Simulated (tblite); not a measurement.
C₄H₈P₂.
Geometry (GFN2-xTB, Å), atoms numbered from 1 in this order:
```
atom  x, y, z in Å
C1     1.229    2.113   -0.907
C2     0.701    1.037   -0.817
P3    -0.167   -0.504   -0.822
C4     1.269   -1.586   -0.362
C5    -0.908   -0.342    0.888
P6    -2.356    0.822    0.949
H7     1.714    3.046   -0.948
H8     1.958   -1.632   -1.204
H9     1.793   -1.198    0.510
H10    0.907   -2.592   -0.155
H11   -0.159   -0.010    1.615
H12   -1.268   -1.328    1.203
H13   -1.742    1.847    0.228
H14   -2.971    0.326   -0.200
```

Level: GFN2-xTB in tblite, geometry and Hessian alike; calculated harmonic values, unscaled, isolated species. Errors from tens to a few hundred cm⁻¹ against measured bands are possible. Modes of hydrogen on phosphorus can be 10 to 20 % off. One conformer, not necessarily the lowest.

Harmonic wavenumbers (cm⁻¹): 59.9, 110.4, 141.2, 155.9, 164.9, 184.7, 246.6, 343.2, 359.0, 616.2, 639.8, 655.3, 667.0, 678.9, 724.5, 747.1, 851.0, 870.3, 887.3, 903.9, 1073.8, 1139.5, 1154.2, 1317.8, 1399.2, 1441.1, 1453.1, 2194.3, 2262.6, 2324.5, 2912.1, 2923.5, 2994.7, 3005.6, 3015.5, 3364.0.

A = 3043, B = 1584, C = 1158 MHz; mass 118.010 u (most abundant isotopes); point group C1, symmetry number 1.

Question: Zero-point energy?

Answer: ½Σν̃ = 21991 cm⁻¹ = 62.88 kcal/mol.

Question: Entropy at 200 K, 1 bar (ideal gas, RRHO, classical rotation)?

Answer: Translation 38.25, rotation 27.26, vibration 16.47: S = 82.0 cal/(mol K).

Question: And Cp and H(200 K) − H(0)?

Answer: Cp = 26.19 cal/(mol K), of which vibrations give 18.24 (their classical limit is 36 R = 71.5); H(200 K) − H(0) = 3.46 kcal/mol without the zero-point energy, 1.87 from vibrations.

Question: What must be added to the electronic energy to get the Gibbs energy at 200 K and 1 bar?

Answer: ZPE + [H(200 K) − H(0)] − T·S = 62.88 + 3.46 − 16.40 = 49.94 kcal/mol.

Question: Which modes carry the vibrational entropy at 200 K?

Answer: 59.9 cm⁻¹: 3.68; 110.4 cm⁻¹: 2.50; 141.2 cm⁻¹: 2.04; 155.9 cm⁻¹: 1.86; 164.9 cm⁻¹: 1.76; 184.7 cm⁻¹: 1.56 cal/(mol K); the other 30 give 3.08 together.

Question: Blend soft modes into free rotors: weight 1/[1 + (100 cm⁻¹/ν̃)⁴] for the oscillator and the rest for a rotor with moment μB/(μ + B), μ = h/(8π²ν), B = 10⁻⁴⁴ kg m². What vibrational entropy results?

Answer: 15.90 cal/(mol K) in place of 16.47, which changes −T·S at 200 K by +0.12 kcal/mol.

Hindered rotation and anharmonicity are outside this model. Other conformers, if any are populated, would add a mixing term that is left out. The structure is chiral; the term R ln 2 for an equal mix with its mirror image is left out.
